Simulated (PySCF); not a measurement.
# Gas-phase XPS of 1-chloro-2-methylpropene, computed

Species: 1-chloro-2-methylpropene, C₄H₇Cl.
Geometry (GFN2-xTB, Å), atoms numbered from 1 in this order:
```
atom  x, y, z in Å
C1     1.415   -0.186    0.176
C2    -0.069   -0.160   -0.035
C3    -0.713    1.186    0.063
C4    -0.727   -1.282   -0.290
Cl5   -2.433   -1.367   -0.547
H6     1.811   -1.194    0.089
H7     1.657    0.203    1.164
H8     1.906    0.450   -0.560
H9    -1.785    1.123   -0.102
H10   -0.281    1.859   -0.676
H11   -0.533    1.614    1.049
H12   -0.247   -2.246   -0.358
```

Method: delta-SCF UKS SCAN, pcX-2 on the ionised atom, pcseg-1 elsewhere, spin-free X2C in PySCF. Vertical ΔSCF values, vacuum level as zero.

What binding energy does each computed site have?

| atom(s) | environment | level | binding energy (eV) | 2p1/2 (eV) | above the level's lowest (eV) | count |
| --- | --- | --- | --- | --- | --- | --- |
| C1 | allylic carbon | C 1s | 290.94 | – | +0.28 | 1 |
| C2 | fully substituted alkene carbon | C 1s | 290.66 | – | 0.00 | 1 |
| C3 | allylic carbon | C 1s | 290.81 | – | +0.15 | 1 |
| C4 | vinylic C–Cl carbon | C 1s | 291.30 | – | +0.64 | 1 |
| Cl5 | vinyl chlorine | Cl 2p3/2 | 205.99 | 207.65 | 0.00 | 1 |
| Cl5 | vinyl chlorine | Cl 1s | 2828.60 | – | 0.00 | 1 |

The listed C 1s values span 0.64 eV, from C2 (bonded to C (double bond) and 2 C) to C4 (bonded to Cl, C (double bond) and H). The widest gap between neighbouring values is 0.36 eV, between 290.94 and 291.30 eV. Summing the Pauling electronegativity differences to the bonded atoms, each weighted by its formal bond order, gives 0.00 for the lowest site and +0.26 for the highest; no listed site has a larger sum than the highest. The smallest sum, -1.05, belongs to C3, 0.15 eV above the lowest.

Which effective nuclear charge Zeff reproduces each element's mean 1s value in the hydrogen-like formula E = 13.606 eV × Zeff²?

C (Z = 6): mean 290.9 eV, Zeff = 4.62, Z − Zeff = 1.38; Cl (Z = 17): mean 2828.6 eV, Zeff = 14.42, Z − Zeff = 2.58. Means run over the listed sites, weighted by atom count.

Spin–orbit coupling isn't in the SCF: each 2p doublet comes from a relaxed spin-free hole plus a matrix of the shell (mean-field spin–orbit coupling and the ground-state 2p splitting), with 2p3/2 averaged over its two sublevels. 2p1/2 minus 2p3/2 (ligand field included): Cl 1.65 eV. Isolated species at its GFN2-xTB geometry, gas phase.

On one thread, Arm Neoverse V1, no GPU, shared host, this took 32 s of wall time.
